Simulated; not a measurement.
**C5H12N+: geometry at several levels**

Wanted for C5H12N+: geometry at several levels. Charge +1.

Computed with an electronic-structure code (the levels named in each step, unless a step's input says otherwise).

### Step 1. The system as given

Bond lengths (14 of 18 bonds, heavy atoms first): C1–C2 1.526 Å, C2–C3 1.522 Å, C3–N4 1.490 Å, N4–C5 1.489 Å, C1–C6 1.526 Å, C5–C6 1.522 Å, C1–H7 1.091 Å, C1–H8 1.088 Å, C2–H9 1.089 Å, C2–H10 1.092 Å, C3–H11 1.092 Å, C3–H12 1.091 Å, N4–H13 1.025 Å, N4–H14 1.028 Å. Angles (14 of 36 angles, heavy atoms first): C1–C2–C3 110.2°, C2–C1–C6 110.0°, C2–C3–N4 109.3°, C3–N4–C5 111.7°, N4–C5–C6 109.3°, C1–C6–C5 110.2°, C1–C2–H9 110.2°, C1–C2–H10 110.0°, C3–C2–H9 108.9°, C3–C2–H10 109.9°, C2–C1–H7 109.8°, C2–C1–H8 109.8°, C6–C1–H7 109.8°, C6–C1–H8 109.7°.

As a file:

```xyz
18

C     1.1307    0.9686    0.1502
C    -0.1420    1.3345   -0.6083
C    -1.3265    0.5554   -0.0548
N    -1.0469   -0.9044   -0.1579
C     0.1636   -1.2891    0.6184
C     1.3700   -0.5371    0.0749
H     1.0403    1.2768    1.1924
H     1.9797    1.4977   -0.2780
H    -0.3441    2.4002   -0.5119
H    -0.0183    1.1185   -1.6714
H    -1.4827    0.7973    0.9981
H    -2.2392    0.7843   -0.6072
H    -1.8587   -1.4422    0.1631
H    -0.8808   -1.1321   -1.1466
H    -0.0073   -1.0290    1.6647
H     0.3075   -2.3681    0.5434
H     2.2480   -0.8084    0.6593
H     1.5590   -0.8339   -0.9588
```

### Step 2. A rough first relaxation, PBE-D4/def2-SVP

This run stands in another session on the same molecule. It ended at:

```xyz
18

C     1.1530    0.9819    0.1380
C    -0.1388    1.3599   -0.6009
C    -1.3406    0.5817   -0.0754
N    -1.0609   -0.9093   -0.1423
C     0.1907   -1.3135    0.6166
C     1.3916   -0.5341    0.0906
H     1.0898    1.3173    1.1963
H     2.0154    1.5167   -0.3059
H    -0.3624    2.4406   -0.4951
H    -0.0296    1.1785   -1.6939
H    -1.5430    0.8049    0.9918
H    -2.2665    0.7688   -0.6538
H    -1.8782   -1.4427    0.2052
H    -0.9478   -1.1816   -1.1382
H    -0.0143   -1.0869    1.6826
H     0.3020   -2.4100    0.5070
H     2.2742   -0.8226    0.6963
H     1.6178   -0.8605   -0.9495
```

### Step 3. Relaxation, HF/STO-3G

input.yaml

```yaml
crystal:
  periodic: [false, false, false]
  atoms:
    - { symbol: C, position_ang: [1.15300295, 0.98193002, 0.13802963] }
    - { symbol: C, position_ang: [-0.13877012, 1.35986051, -0.60089554] }
    - { symbol: C, position_ang: [-1.34062999, 0.58169343, -0.07541602] }
    - { symbol: "N", position_ang: [-1.06087923, -0.90929936, -0.14226709] }
    - { symbol: C, position_ang: [0.1906582, -1.31350477, 0.61658324] }
    - { symbol: C, position_ang: [1.39155123, -0.53411853, 0.09061612] }
    - { symbol: H, position_ang: [1.08983604, 1.31726615, 1.19630872] }
    - { symbol: H, position_ang: [2.01544077, 1.51670287, -0.3058998] }
    - { symbol: H, position_ang: [-0.36244305, 2.44060499, -0.49506923] }
    - { symbol: H, position_ang: [-0.02960431, 1.17846234, -1.69387628] }
    - { symbol: H, position_ang: [-1.54297527, 0.80492192, 0.99181735] }
    - { symbol: H, position_ang: [-2.26650285, 0.76880789, -0.65375468] }
    - { symbol: H, position_ang: [-1.87821605, -1.4427369, 0.20519805] }
    - { symbol: H, position_ang: [-0.94784282, -1.18157351, -1.13823806] }
    - { symbol: H, position_ang: [-0.01430561, -1.08694437, 1.68261702] }
    - { symbol: H, position_ang: [0.30202287, -2.4100121, 0.50700805] }
    - { symbol: H, position_ang: [2.27422409, -0.82258687, 0.69633903] }
    - { symbol: H, position_ang: [1.61779317, -0.86047369, -0.94945051] }
total_charge: 1
basis:
  gaussian: { orbitals: STO-3G }
hamiltonian:
  xc: hf
relax:
  f_tol: 0.004
  max_steps: 150
```

Command:

```console
dft run input.yaml --threads 4 --pin off --max-ram 10240MiB --backend cpu --events-out ev --progress --plain --runs-dir out
```

The log of the run:

```text
Warning: RAYON_NUM_THREADS=4 ignored (pool sized by the plan → 4); use --threads N
The last accepted step is kept in <dir> (removed where the run ends without a failure and the disk answers)
Engine: dft, x86_64-unknown-linux-gnu
Functional definition: HF
  exchange = exact_x
  correlation = 0
656 factors; integrals over basis functions are off by at most 1.4e-5 eV
mean field evaluation 1: about -6737.6015 eV, gradient 1.7e1 eV
mean field evaluation 2: about -6737.9477 eV, gradient 1.7e1 eV
mean field evaluation 4: about -6739.1094 eV, gradient 1.3e0 eV
mean field evaluation 8: about -6739.1149 eV, gradient 1.7e-5 eV
mean field -6739.11489899 eV, -247.6579046018 hartree, gradient 2.9e-5 eV, S^2 0.000000; 0 other end points of the search recorded, 0 dependent functions left out
the calculation of the forces begins
reference -6739.11489899 eV, -247.6579046018 hartree; 24, 24 occupied and 18, 18 virtual orbitals, 656 factors
relax step   1: F+E_penalty+E_count = -6739.11489899 eV  Δ(F+E_penalty+E_count) = +0.000e0 eV  max|allowed force component| = 1.688e0 eV/Å  Δτ_max = 0.0000 Å  (25 SCF iters, accepted)
these checks for a lower state are left out or cut short: starts, cluster_reference, orbital_swaps, neighbouring_geometries, increment
656 factors; integrals over basis functions are off by at most 1.3e-5 eV
mean field evaluation 16: about -6739.2379 eV, gradient 1.2e-5 eV
mean field -6739.23785253 eV, -247.6624230609 hartree, gradient 1.2e-5 eV, S^2 0.000000; 0 other end points of the search recorded, 0 dependent functions left out
the calculation of the forces begins
reference -6739.23785253 eV, -247.6624230609 hartree; 24, 24 occupied and 18, 18 virtual orbitals, 656 factors
relax step   2: F+E_penalty+E_count = -6739.23785253 eV  Δ(F+E_penalty+E_count) = -1.230e-1 eV  max|allowed force component| = 1.806e-1 eV/Å  Δτ_max = 0.0206 Å  (23 SCF iters, accepted)
these checks for a lower state are left out or cut short: starts, cluster_reference, orbital_swaps, neighbouring_geometries, increment
656 factors; integrals over basis functions are off by at most 1.3e-5 eV
mean field -6739.23910495 eV, -247.6624690867 hartree, gradient 1.3e-5 eV, S^2 0.000000; 0 other end points of the search recorded, 0 dependent functions left out
the calculation of the forces begins
reference -6739.23910495 eV, -247.6624690867 hartree; 24, 24 occupied and 18, 18 virtual orbitals, 656 factors
relax step   3: F+E_penalty+E_count = -6739.23910495 eV  Δ(F+E_penalty+E_count) = -1.252e-3 eV  max|allowed force component| = 6.940e-2 eV/Å  Δτ_max = 0.0087 Å  (23 SCF iters, accepted)
these checks for a lower state are left out or cut short: starts, cluster_reference, orbital_swaps, neighbouring_geometries, increment
656 factors; integrals over basis functions are off by at most 1.3e-5 eV
mean field -6739.23941699 eV, -247.6624805537 hartree, gradient 1.3e-5 eV, S^2 0.000000; 0 other end points of the search recorded, 0 dependent functions left out
the calculation of the forces begins
reference -6739.23941699 eV, -247.6624805537 hartree; 24, 24 occupied and 18, 18 virtual orbitals, 656 factors
relax step   4: F+E_penalty+E_count = -6739.23941699 eV  Δ(F+E_penalty+E_count) = -3.120e-4 eV  max|allowed force component| = 8.518e-3 eV/Å  Δτ_max = 0.0022 Å  (23 SCF iters, accepted)
these checks for a lower state are left out or cut short: starts, cluster_reference, orbital_swaps, neighbouring_geometries, increment
656 factors; integrals over basis functions are off by at most 1.3e-5 eV
mean field evaluation 32: about -6738.9106 eV, gradient 1.7e-4 eV
mean field -6739.23943129 eV, -247.6624810793 hartree, gradient 1.3e-5 eV, S^2 0.000000; 0 other end points of the search recorded, 0 dependent functions left out
the calculation of the forces begins
reference -6739.23943129 eV, -247.6624810793 hartree; 24, 24 occupied and 18, 18 virtual orbitals, 656 factors
relax step   5: F+E_penalty+E_count = -6739.23943129 eV  Δ(F+E_penalty+E_count) = -1.430e-5 eV  max|allowed force component| = 1.998e-3 eV/Å  Δτ_max = 0.0017 Å  (23 SCF iters, accepted)
656 factors; integrals over basis functions are off by at most 1.3e-5 eV
mean field -6739.23943129 eV, -247.6624810793 hartree, gradient 1.3e-5 eV, S^2 0.000000; 1 other end points of the search recorded, 0 dependent functions left out
the calculation of the forces begins
reference -6739.23943129 eV, -247.6624810793 hartree; 24, 24 occupied and 18, 18 virtual orbitals, 656 factors
Total energy: -6739.23943129 eV, -247.6624810793 hartree
Atom 0 at     1.158198     0.987970     0.143100 Å, force    -0.000857    -0.001417    -0.001998 eV/Å
Atom 1 at    -0.133911     1.371624    -0.609778 Å, force     0.000314     0.000810     0.001774 eV/Å
Atom 2 at    -1.350444     0.591037    -0.072403 Å, force     0.000384     0.000337    -0.001554 eV/Å
Atom 3 at    -1.066315    -0.914749    -0.145292 Å, force    -0.000240    -0.000228    -0.000188 eV/Å
Atom 4 at     0.195506    -1.322248     0.626189 Å, force     0.000946    -0.000333    -0.001298 eV/Å
Atom 5 at     1.406454    -0.534758     0.086280 Å, force     0.000228     0.000910     0.001736 eV/Å
Atom 6 at     1.086303     1.308689     1.180589 Å, force    -0.000212    -0.000120     0.000143 eV/Å
Atom 7 at     2.002153     1.505844    -0.306199 Å, force     0.000097     0.000277     0.000550 eV/Å
Atom 8 at    -0.346486     2.431557    -0.486319 Å, force    -0.000304     0.000242    -0.000231 eV/Å
Atom 9 at    -0.026366     1.176954    -1.675634 Å, force     0.000044    -0.000239     0.000171 eV/Å
Atom 10 at    -1.547519     0.809264     0.979136 Å, force    -0.000400    -0.000275    -0.000249 eV/Å
Atom 11 at    -2.255052     0.767296    -0.658714 Å, force     0.000410    -0.000123    -0.000584 eV/Å
Atom 12 at    -1.885687    -1.443895     0.218719 Å, force     0.000603     0.001176     0.001910 eV/Å
Atom 13 at    -0.961173    -1.193963    -1.142663 Å, force    -0.000879    -0.000472     0.000658 eV/Å
Atom 14 at    -0.007422    -1.096754     1.675079 Å, force    -0.000276    -0.000432    -0.000192 eV/Å
Atom 15 at     0.305335    -2.401472     0.498300 Å, force     0.000187     0.000147    -0.000689 eV/Å
Atom 16 at     2.267451    -0.803487     0.694850 Å, force     0.000214    -0.000399     0.000005 eV/Å
Atom 17 at     1.611333    -0.849910    -0.935589 Å, force    -0.000259     0.000139     0.000035 eV/Å
Dipole moment:    -0.746975    -0.632740    -0.079917 e Å
```

Wall time 7.8 s (4 threads of Intel Xeon at 2.50GHz (Skylake/Cascade Lake), shared host); peak memory 0.11 GiB.

Relaxation path:

| step | energy from step 1 (eV) | largest force component (eV/Å) |
| --- | --- | --- |
| 1 | 0.0000 | 1.6882 |
| 2 | -0.1230 | 0.1806 |
| 3 | -0.1242 | 0.0694 |
| 4 | -0.1245 | 0.0085 |
| 5 | -0.1245 | 0.0020 |

Step 1 is the start.

Before: Bond lengths (14 of 18 bonds, heavy atoms first): C1–C2 1.535 Å, C2–C3 1.525 Å, C3–N4 1.518 Å, N4–C5 1.518 Å, C1–C6 1.535 Å, C5–C6 1.525 Å, C1–H7 1.112 Å, C1–H8 1.108 Å, C2–H9 1.109 Å, C2–H10 1.113 Å, C3–H11 1.109 Å, C3–H12 1.108 Å, N4–H13 1.036 Å, N4–H14 1.039 Å. Angles (14 of 36 angles, heavy atoms first): C1–C2–C3 111.8°, C2–C1–C6 111.0°, C2–C3–N4 109.9°, C3–N4–C5 113.0°, N4–C5–C6 109.9°, C1–C6–C5 111.8°, C1–C2–H9 111.3°, C1–C2–H10 110.5°, C3–C2–H9 107.8°, C3–C2–H10 109.4°, C2–C1–H7 109.6°, C2–C1–H8 110.1°, C6–C1–H7 109.6°, C6–C1–H8 110.1°.

After: Bond lengths (14 of 18 bonds, heavy atoms first): C1–C2 1.544 Å, C2–C3 1.542 Å, C3–N4 1.534 Å, N4–C5 1.534 Å, C1–C6 1.544 Å, C5–C6 1.542 Å, C1–H7 1.088 Å, C1–H8 1.087 Å, C2–H9 1.088 Å, C2–H10 1.089 Å, C3–H11 1.092 Å, C3–H12 1.092 Å, N4–H13 1.041 Å, N4–H14 1.041 Å. Angles (14 of 36 angles, heavy atoms first): C1–C2–C3 111.4°, C2–C1–C6 111.2°, C2–C3–N4 109.5°, C3–N4–C5 112.9°, N4–C5–C6 109.5°, C1–C6–C5 111.4°, C1–C2–H9 110.5°, C1–C2–H10 110.5°, C3–C2–H9 107.4°, C3–C2–H10 109.2°, C2–C1–H7 109.7°, C2–C1–H8 109.3°, C6–C1–H7 109.7°, C6–C1–H8 109.3°.

### Step 4. Relaxation, HF/6-31G*

input.yaml, as its differences from that of step 3:

```diff
@@ -23,3 +23,3 @@
 basis:
-  gaussian: { orbitals: STO-3G }
+  gaussian: { orbitals: "6-31G*" }
 hamiltonian:
```

Command:

```console
dft run input.yaml --threads 4 --pin off --max-ram 10240MiB --backend cpu --events-out ev --progress --plain --runs-dir out
```

The log of the run:

```text
Warning: RAYON_NUM_THREADS=4 ignored (pool sized by the plan → 4); use --threads N
[... 5 set-up lines as earlier in the session ...]
1402 factors; integrals over basis functions are off by at most 3.9e-4 eV
mean field evaluation 1: about -6813.4140 eV, gradient 4.2e1 eV
mean field evaluation 2: about -6813.5299 eV, gradient 4.2e1 eV
mean field evaluation 4: about -6818.2301 eV, gradient 4.2e0 eV
mean field evaluation 8: about -6818.2847 eV, gradient 2.1e-1 eV
mean field -6818.28482660 eV, -250.5673457782 hartree, gradient 1.3e-5 eV, S^2 0.000000; 0 other end points of the search recorded, 0 dependent functions left out
the calculation of the forces begins
reference -6818.28482660 eV, -250.5673457782 hartree; 24, 24 occupied and 90, 90 virtual orbitals, 1402 factors
relax step   1: F+E_penalty+E_count = -6818.28482660 eV  Δ(F+E_penalty+E_count) = +0.000e0 eV  max|allowed force component| = 1.179e0 eV/Å  Δτ_max = 0.0000 Å  (32 SCF iters, accepted)
these checks for a lower state are left out or cut short: starts, cluster_reference, orbital_swaps, neighbouring_geometries, increment
1402 factors; integrals over basis functions are off by at most 3.6e-4 eV
mean field evaluation 16: about -6818.4384 eV, gradient 1.2e-4 eV
mean field -6818.43844670 eV, -250.5729912125 hartree, gradient 2.5e-5 eV, S^2 0.000000; 0 other end points of the search recorded, 0 dependent functions left out
the calculation of the forces begins
reference -6818.43844670 eV, -250.5729912125 hartree; 24, 24 occupied and 90, 90 virtual orbitals, 1402 factors
relax step   2: F+E_penalty+E_count = -6818.43844670 eV  Δ(F+E_penalty+E_count) = -1.536e-1 eV  max|allowed force component| = 2.788e-1 eV/Å  Δτ_max = 0.0333 Å  (28 SCF iters, accepted)
these checks for a lower state are left out or cut short: starts, cluster_reference, orbital_swaps, neighbouring_geometries, increment
1402 factors; integrals over basis functions are off by at most 3.5e-4 eV
mean field -6818.44690987 eV, -250.5733022284 hartree, gradient 2.4e-5 eV, S^2 0.000000; 0 other end points of the search recorded, 0 dependent functions left out
the calculation of the forces begins
reference -6818.44690987 eV, -250.5733022284 hartree; 24, 24 occupied and 90, 90 virtual orbitals, 1402 factors
relax step   3: F+E_penalty+E_count = -6818.44690987 eV  Δ(F+E_penalty+E_count) = -8.463e-3 eV  max|allowed force component| = 5.669e-2 eV/Å  Δτ_max = 0.0107 Å  (29 SCF iters, accepted)
these checks for a lower state are left out or cut short: starts, cluster_reference, orbital_swaps, neighbouring_geometries, increment
1402 factors; integrals over basis functions are off by at most 3.5e-4 eV
mean field evaluation 32: about -6818.4471 eV, gradient 1.5e-5 eV
mean field -6818.44711438 eV, -250.5733097440 hartree, gradient 1.5e-5 eV, S^2 0.000000; 0 other end points of the search recorded, 0 dependent functions left out
the calculation of the forces begins
reference -6818.44711438 eV, -250.5733097440 hartree; 24, 24 occupied and 90, 90 virtual orbitals, 1402 factors
relax step   4: F+E_penalty+E_count = -6818.44711438 eV  Δ(F+E_penalty+E_count) = -2.045e-4 eV  max|allowed force component| = 1.612e-2 eV/Å  Δτ_max = 0.0025 Å  (23 SCF iters, accepted)
these checks for a lower state are left out or cut short: starts, cluster_reference, orbital_swaps, neighbouring_geometries, increment
1402 factors; integrals over basis functions are off by at most 3.5e-4 eV
mean field -6818.44714422 eV, -250.5733108405 hartree, gradient 7.2e-6 eV, S^2 0.000000; 0 other end points of the search recorded, 0 dependent functions left out
the calculation of the forces begins
reference -6818.44714422 eV, -250.5733108405 hartree; 24, 24 occupied and 90, 90 virtual orbitals, 1402 factors
relax step   5: F+E_penalty+E_count = -6818.44714422 eV  Δ(F+E_penalty+E_count) = -2.984e-5 eV  max|allowed force component| = 2.117e-3 eV/Å  Δτ_max = 0.0024 Å  (23 SCF iters, accepted)
1402 factors; integrals over basis functions are off by at most 3.5e-4 eV
mean field -6818.44714422 eV, -250.5733108405 hartree, gradient 7.2e-6 eV, S^2 0.000000; 1 other end points of the search recorded, 0 dependent functions left out
the calculation of the forces begins
reference -6818.44714422 eV, -250.5733108405 hartree; 24, 24 occupied and 90, 90 virtual orbitals, 1402 factors
Total energy: -6818.44714422 eV, -250.5733108405 hartree
Atom 0 at     1.146956     0.978084     0.140897 Å, force     0.000413     0.000106    -0.000628 eV/Å
Atom 1 at    -0.138171     1.355614    -0.601449 Å, force    -0.000239     0.000521    -0.000104 eV/Å
Atom 2 at    -1.337721     0.578842    -0.073971 Å, force    -0.001534     0.001606     0.000277 eV/Å
Atom 3 at    -1.052619    -0.902372    -0.141705 Å, force     0.002117     0.001648    -0.000301 eV/Å
Atom 4 at     0.188414    -1.309922     0.615663 Å, force     0.000963    -0.001495     0.001424 eV/Å
Atom 5 at     1.388073    -0.533288     0.088232 Å, force     0.000447    -0.000307     0.000190 eV/Å
Atom 6 at     1.081355     1.302918     1.175728 Å, force     0.000184     0.000288     0.000379 eV/Å
Atom 7 at     1.988913     1.498105    -0.298094 Å, force    -0.000060     0.000080     0.000358 eV/Å
Atom 8 at    -0.352718     2.411776    -0.490979 Å, force     0.000301    -0.000318    -0.000072 eV/Å
Atom 9 at    -0.027304     1.170580    -1.667117 Å, force    -0.000396     0.000116     0.000305 eV/Å
Atom 10 at    -1.536936     0.799254     0.965843 Å, force     0.000126    -0.000578    -0.000196 eV/Å
Atom 11 at    -2.235612     0.756426    -0.648420 Å, force     0.000392     0.000279    -0.000442 eV/Å
Atom 12 at    -1.847668    -1.417192     0.207718 Å, force    -0.000881    -0.000631     0.000274 eV/Å
Atom 13 at    -0.952612    -1.174853    -1.109288 Å, force    -0.001614    -0.001595    -0.000769 eV/Å
Atom 14 at    -0.009245    -1.091430     1.656179 Å, force    -0.000429     0.000099    -0.000452 eV/Å
Atom 15 at     0.297331    -2.378377     0.496176 Å, force     0.000493     0.000150    -0.000396 eV/Å
Atom 16 at     2.249413    -0.808657     0.684871 Å, force    -0.000180     0.000280    -0.000283 eV/Å
Atom 17 at     1.602513    -0.846510    -0.930633 Å, force    -0.000100    -0.000250     0.000436 eV/Å
Dipole moment:    -0.655860    -0.551464    -0.058956 e Å
```

It took 19 s on 4 threads of Intel Xeon at 2.50GHz (Skylake/Cascade Lake), shared host; peak memory 0.28 GiB.

The steps of the relaxation:

```csv
step,energy from step 1 (eV),largest force component (eV/Å)
1,0.0000,1.1794
2,-0.1536,0.2788
3,-0.1621,0.0567
4,-0.1623,0.0161
5,-0.1623,0.0021
```

Step 1 is the start.

Before: Bond lengths (14 of 18 bonds, heavy atoms first): C1–C2 1.535 Å, C2–C3 1.525 Å, C3–N4 1.518 Å, N4–C5 1.518 Å, C1–C6 1.535 Å, C5–C6 1.525 Å, C1–H7 1.112 Å, C1–H8 1.108 Å, C2–H9 1.109 Å, C2–H10 1.113 Å, C3–H11 1.109 Å, C3–H12 1.108 Å, N4–H13 1.036 Å, N4–H14 1.039 Å. Angles (14 of 36 angles, heavy atoms first): C1–C2–C3 111.8°, C2–C1–C6 111.0°, C2–C3–N4 109.9°, C3–N4–C5 113.0°, N4–C5–C6 109.9°, C1–C6–C5 111.8°, C1–C2–H9 111.3°, C1–C2–H10 110.5°, C3–C2–H9 107.8°, C3–C2–H10 109.4°, C2–C1–H7 109.6°, C2–C1–H8 110.1°, C6–C1–H7 109.6°, C6–C1–H8 110.1°.

After: Bond lengths (14 of 18 bonds, heavy atoms first): C1–C2 1.531 Å, C2–C3 1.523 Å, C3–N4 1.510 Å, N4–C5 1.510 Å, C1–C6 1.531 Å, C5–C6 1.523 Å, C1–H7 1.087 Å, C1–H8 1.083 Å, C2–H9 1.083 Å, C2–H10 1.087 Å, C3–H11 1.081 Å, C3–H12 1.081 Å, N4–H13 1.010 Å, N4–H14 1.010 Å. Angles (14 of 36 angles, heavy atoms first): C1–C2–C3 111.5°, C2–C1–C6 111.0°, C2–C3–N4 109.6°, C3–N4–C5 113.4°, N4–C5–C6 109.6°, C1–C6–C5 111.5°, C1–C2–H9 110.9°, C1–C2–H10 110.3°, C3–C2–H9 107.8°, C3–C2–H10 109.4°, C2–C1–H7 109.7°, C2–C1–H8 109.7°, C6–C1–H7 109.7°, C6–C1–H8 109.7°.

(Part 1 of 2 ends here.)
